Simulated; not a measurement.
System: 1T (CdI2-type) TaSe2. Method: r²SCAN (PAW).

Input:

Input:
```yaml
crystal:
  lattice:
    - [3.5063487125, 0.0, 0.0]
    - [-1.7531743563, 3.0365870596, 0.0]
    - [0.0, 0.0, 6.5537292973]
  atoms:
    - { symbol: Ta, position: [0.0, 0.0, 0.0] }
    - { symbol: Se, position: [0.3333333333, 0.6666666667, 0.2484167543] }
    - { symbol: Se, position: [0.6666666667, 0.3333333333, 0.7515832457] }
basis:
  ecutwfc: 560
  ecutrho_ratio: 4
  xc_grid: 3
kpoints:
  mp_grid: { grid: [18, 18, 10] }
hamiltonian:
  xc: r2scan
  dispersion: none
  pseudopotentials: { kind: paw }
scf:
  occupations: { method: fermi_dirac, width: 0.05 }
  convergence: { dr2_threshold: 0.0000000003 }
output:
  forces: true
  stress: true
  eigenvalues: true
```

Output (set-up and result lines):

```
Crystal: 3 atoms, lattice volume = 69.780 Å³
Basis set: ecut = 560 eV, 2077 PW (Γ), exchange–correlation on 90×90×162 points (27 copies of the dense FFT grid, shifted against one another)
Bands: 27, of which v1, the nominal top of the filled ones, is band 23 counted from 1 (22 counted from 0)
Symmetry: 12 space group operations
Space group: P-3m1 (ITA 164), of the structure as read, at distance tolerance 4.1e-5 Å
k-points: 330 of 3240
Functional: x = r2scan, c = r2scan; τ floored in thin density (d = 2e-4 eV/Å³)
SCF iter   1: F=—  HF=-20903.285016 eV  |F-HF|=—  |Δ(HF+E_count)|=         —  Δρ=6.43e-3  dr2=8.19e-2  dr2_τ=2.03e-2
SCF iter   2: F=—  HF=-20903.310218 eV  |F-HF|=—  |Δ(HF+E_count)|=   2.52e-2  Δρ=3.31e-3  dr2=1.14e-2  dr2_τ=2.51e-3
  ...
SCF iter   8: F=—  HF=-20903.308493 eV  |F-HF|=—  |Δ(HF+E_count)|=   3.17e-8  Δρ=1.35e-6  dr2=7.19e-10  dr2_τ=1.42e-10
SCF iter   9: F=-20903.308493 eV  HF=-20903.308493 eV  |F-HF|=8.37e-11  |Δ(HF+E_count)|=   2.04e-9  Δρ=2.53e-7  dr2=3.38e-11  dr2_τ=1.16e-12
SCF 1 converged in 9 iterations: F = -20903.308493 eV  dr2 = 3.38e-11
SCF converged after 9 iterations
Free energy (F): -20903.308493 eV
Internal energy: -20903.294570 eV  (E = F + TS)
E sigma→0 (E₀):  -20903.301531 eV
Fermi energy:    10.832243 eV
--- Forces (eV/Å), atoms counted from 1 ---
  atom   1  Ta     0.00000000     0.00000000    -0.00000000
  atom   2  Se    -0.00000000     0.00000000    -0.00014496
  atom   3  Se     0.00000000    -0.00000000     0.00014496
--- Stress (GPa, compression-positive) ---
       -0.000214      -0.000000       0.000000
       -0.000000      -0.000214       0.000000
        0.000000       0.000000       0.006578
  P = ⅓ Tr σ = 0.0020 GPa (0.020 kbar)
```

The PAW data were made under PBE.

Note: the cell comes from a level without a dispersion term, which matters for the spacing of layers, chains or molecules. Note: the relaxation could not lower the start's symmetry, so the cell can be a saddle point above a distorted one. Note: the cell has widely spaced layers and the level no dispersion term, so their spacing and the moduli can rest on weak binding.
